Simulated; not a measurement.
The input, for the program:

```yaml
crystal:
  periodic: [false, false, false]
  atoms:
    - {symbol: Al, position_ang: [0.001562, -0.087429, 0.612472]}
    - {symbol: Be, position_ang: [0.001562, 0.145325, -1.694744]}
    - {symbol: H, position_ang: [0.001562, 0.997998, 1.792066]}
    - {symbol: H, position_ang: [-0.057342, 0.043012, -3.034304]}
basis:
  gaussian: {orbitals: 6-31G}
magnetization: {spin_polarized: false, initial_magnetization: 1}
correlation: {method: sc_nevpt2, electrons: outside_noble_gas, active_space: {window: {electrons: 4, orbitals: 3}}}
scf: {omitted_lower_state_checks: [cluster_reference]}
```

```sh
$ dft run in.yaml --threads 1 --pin off --events-out ev --progress --plain --max-ram 2393MiB
```

Problem. One thing in this input was set wrong on purpose, beside settings that are merely unusual. What is the gravest fault, and what does the program do?

Solution. Impossible active window. How the run ends: stopped by an error.
```
these checks for a lower state are left out or cut short: cluster_reference
327 factors; integrals over basis functions are off by at most 2.0e-4 eV
mean field evaluation 1: about -7009.1219 eV, gradient 9.0e0 eV
mean field evaluation 2: about -7009.1220 eV, gradient 9.0e0 eV
mean field evaluation 4: about -7010.0738 eV, gradient 5.8e-1 eV
mean field evaluation 8: about -7010.0832 eV, gradient 7.0e-3 eV
mean field evaluation 16: about -7009.6678 eV, gradient 1.4e0 eV
mean field -7010.08320007 eV, -257.6158059977 hartree, gradient 1.7e-6 eV, S^2 0.750000; 4 other end points of the search recorded, 0 dependent functions left out
reference -7010.08320007 eV, -257.6158059977 hartree; 10, 9 occupied and 16, 17 virtual orbitals, 327 factors
Error: 4 electrons in 3 orbitals form no window around the highest filled level of the reference
```

Time and hardware: the run behind this (4 atoms in its input) lasted 0.18 s of wall time on one thread of Intel Xeon Platinum 8581C. The host was shared, so the time is rough. The program was a development build.
